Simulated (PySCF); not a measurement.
Several orderings of computed values.

Each SMILES stands for a single optimised conformer of the isolated species, non-relativistic unless stated. Electronic properties by PySCF.

The conformers computed, where there is a choice (atom-mapped SMILES and torsion angles):
- `[H]/[N:3]=[C:2](\[CH3:1])[CH2:4][c:5]1[cH:6][cH:7][cH:8][n:9][cH:10]1`: C1–C2–C4–C5 -69°, C2–C4–C5–C6 114°
- `[CH:1]#[C:2][CH2:3][n:4]1[n:5][cH:6][c:7]([CH3:8])[c:9]1[CH3:10]`: C2–C3–N4–N5 -110°
- `[CH3:1]/[N:2]=[CH:3]\[c:4]1[cH:5][cH:6][n:7][cH:8][c:9]1[CH3:10]`: N2–C3–C4–C5 -57°
- `[CH3:1][C:2](=[O:3])/[CH:4]=[C:5](\[Cl:6])[O:7][CH2:8][F:9]`: C1–C2–C4–C5 177°, C4–C5–O7–C8 168°, C5–O7–C8–F9 -74°
- `[CH2:1]=[CH:2][c:3]1[cH:4][c:5]([CH3:6])[n:7][n:8][c:9]1[CH3:10]`: C1–C2–C3–C4 31°
- `[CH2:1]=[CH:2][CH2:3][n:4]1[n:5][cH:6][cH:7][c:8]1[CH:9]=[CH2:10]`: C1–C2–C3–N4 -137°, C2–C3–N4–N5 -111°, C7–C8–C9–C10 -2°
- `[CH3:1][CH2:2][NH2:3]`: H–N3–C2–C1 59°, H–N3–C2–C1 -59°
- `[CH3:1][c:2]1[cH:3][n:4][n:5][cH:6][c:7]1[CH:8]1[CH2:9][CH2:10]1`: C6–C7–C8–C9 -93°
- `[F:1][CH:2]([F:3])[c:4]1[cH:5][cH:6][c:7]([S-:8])[s:9]1`: F1–C2–C4–C5 -59°

Question: Rank by HOMO–LUMO gap, lowest first (PBE0/pcSseg-1 at GFN2-xTB geometries).
A. `FCO/C(=C/C(=O)C)Cl` (C5H6ClFO2)
B. `C/N=C\c1ccncc1C` (C8H10N2)
C. `C#CCn1ncc(C)c1C` (C8H10N2)
D. `CNC` (C2H7N)
E. `[H]/N=C(\C)CC1=CC=CN=C1` (C8H10N2)
F. `C(Cn1nccc1C=C)=C` (C8H10N2)
G. `C=Cc1cc(C)nnc1C` (C8H10N2)

Answer: G (4.68 eV), F (5.54 eV), A (5.64 eV), B (5.74 eV), E (6.39 eV), C (6.96 eV), D (7.82 eV).

Question: Rank by HOMO energy, highest first (PBE0/pcSseg-1 at GFN2-xTB geometries).
A. `CNC` (C2H7N)
B. `C=Cc1cc(C)nnc1C` (C8H10N2)
C. `CCN` (C2H7N)
D. `C/N=C\c1ccncc1C` (C8H10N2)

Answer: A (-6.26 eV), B (-6.42 eV), C (-6.67 eV), D (-7.09 eV).

Question: Rank by dipole moment, lowest first (PBE0/pcSseg-1 at GFN2-xTB geometries).
A. `[H]/N=C(\C)Cc1cccnc1` (C8H10N2)
B. `CC(=O)/C=C(\Cl)OCF` (C5H6ClFO2)
C. `CCN` (C2H7N)
D. `C=CC1=C(C)N=NC(C)=C1` (C8H10N2)
E. `C=CCn1nccc1C=C` (C8H10N2)
F. `Cc1cnncc1C1CC1` (C8H10N2)

Answer: C (1.34 D), E (2.09 D), B (3.34 D), A (3.75 D), D (4.26 D), F (5.32 D).

Question: By how much do the two ends of that ranking differ?

Answer: By 3.98 D, between `Cc1cnncc1C1CC1` and `CCN` (ethylamine).

Question: Rank by smallest rotational constant, highest first (GFN2-xTB).
A. `FC(F)c1ccc([S-])s1` ([C5H3F2S2]-)
B. `c1(c(C)n(CC#C)nc1)C` (C8H10N2)
C. `CCN` (C2H7N)
D. `CC(=O)/C=C(\Cl)OCF` (C5H6ClFO2)
E. `C=Cc1cc(C)nnc1C` (C8H10N2)

Answer: C (7.930 GHz), B (0.806 GHz), E (0.755 GHz), D (0.641 GHz), A (0.549 GHz).

Cost: 10 timed runs behind this (PBE0/pcSseg-1 NMR shielding; inputs of 10 to 20 atoms) needed 4.6 s to 3.4 min of wall time each (median 68 s), on one thread of various Arm Neoverse and Intel Xeon processors (where recorded). Some hosts were shared with other jobs, which can slow a run.
